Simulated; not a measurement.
Species: CH$_{6}$NSi, net charge 0, doublet state. It need not be the lowest isomer of its formula. SMILES: C[SiH2][NH]
Structure (B3LYP-D3(BJ)/def2-TZVP minimum search):
```
Si
N 1 1.7564
H 2 1.0231 1 113.09
H 1 1.4898 2 108.81 3 58.66
H 1 1.4898 4 107.91 2 117.90
C 1 1.8632 4 110.76 5 121.39
H 6 1.0916 1 110.64 4 60.31
H 6 1.0916 7 108.03 1 -121.24
H 6 1.0921 7 108.22 8 -116.96
```
Charge 0, spin multiplicity 2.


Wanted: enthalpy of formation at 298 K (from the atomisation energy, B3LYP-D3(BJ)/def2-TZVP harmonic zero-point and thermal terms from the program, and the atoms' enthalpies of formation in the G2/97 table, which holds older values for B and Si; no spin-orbit terms, and no core term in the frozen-core levels), in kJ/mol. Cores are frozen in the correlated levels unless marked. Open shells are spin-unrestricted. Spin-orbit coupling is left out. Non-relativistic. The coupled-cluster limit lacks core correlation, which all-electron functionals hold. Basis-set limits of correlation are two-point, X^-3; Hartree-Fock from the larger set.

| level | program | enthalpy of formation at 298 K (kJ/mol) |
|---|---|---|
| PBE-D4/def2-TZVPD | unnamed code + dftd4 | 95.6 |

**Question.** Estimate the value at CCSD(T)/CBS(aug-cc-pV(T+d)Z,aug-cc-pV(Q+d)Z) as computed with an electronic-structure code.

**Answer.** 124.2 kJ/mol
